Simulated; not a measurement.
Job for the program: R-B97M-V/def2-TZVPPD on CH4O (SMILES CO). Files ending in .json are basis or fitting sets from the Basis Set Exchange.

Input:
```yaml
crystal:
  periodic: [false, false, false]
  atoms:
    - {symbol: C, position_ang: [-0.20611449, -0.59770118, 3.69567389]}
    - {symbol: O, position_ang: [-0.33819690, 0.72278548, 3.19876118]}
    - {symbol: H, position_ang: [-0.98209418, -1.26735530, 3.30587407]}
    - {symbol: H, position_ang: [-0.31271587, -0.54656216, 4.77879862]}
    - {symbol: H, position_ang: [0.77524923, -1.03068876, 3.46765230]}
    - {symbol: H, position_ang: [-0.24588135, 0.69338326, 2.23819135]}
basis:
  gaussian:
    orbitals: def2-TZVPPD.json
hamiltonian:
  xc: {name: B97M-V}
scf: {lower_state_search: off}
```

The log:

```
WARN dft: RAYON_NUM_THREADS=2 ignored (pool sized by the plan → 2); use --threads N
Functional definition: B97M-V
these checks for a lower state are left out or cut short: stability, starts, cluster_reference, orbital_swaps, neighbouring_geometries, increment
integrals: 0.04 GiB planned
594 factors; their error is unknown
mean field: 0.47 GiB planned
mean field evaluation 1: about -3144.3244 eV, gradient 5.2e1 eV
mean field evaluation 2: about -3134.8387 eV, gradient 8.6e1 eV
mean field evaluation 4: about -3149.6219 eV, gradient 4.6e0 eV
mean field evaluation 8: about -3149.6672 eV, gradient 2.0e-2 eV
mean field evaluation 16: about -3149.6448 eV, gradient 6.2e-5 eV
mean field -3149.64478845 eV, -115.7473110695 hartree, gradient 2.5e-6 eV, S^2 0.000000; 0 other end points of the search recorded, 0 dependent functions left out
reference -3149.64484494 eV, -115.7473131455 hartree; 9, 9 occupied and 136, 136 virtual orbitals, 594 factors
Total energy: -3149.64484494 eV, -115.7473131455 hartree
Checks for a lower state left out: stability, starts, cluster_reference, orbital_swaps, neighbouring_geometries, increment
```

The run converged.

Cost: about 2.1 core-seconds (a rough figure).
